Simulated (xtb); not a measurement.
xtb input (GFN2-xTB):

```bash
xtb mol.xyz --gfn 2 --ohess tight --chrg -1 --uhf 1
```
mol.xyz:
```
2

F      0.46668331    -0.01001632    -0.00626224
H     -0.49180065     0.01963215     0.02030680
```

From its output:

```
-4- optimizer_ancopt: Could not relax/optimize structure
-3- optimizer_relax: SCF not converged, aborting...
-2- xtb_calculator_singlepoint: Electronic structure method terminated
-1- scf: Self consistent charge iterator did not converge
########################################################################
```

Convergence was not reached.
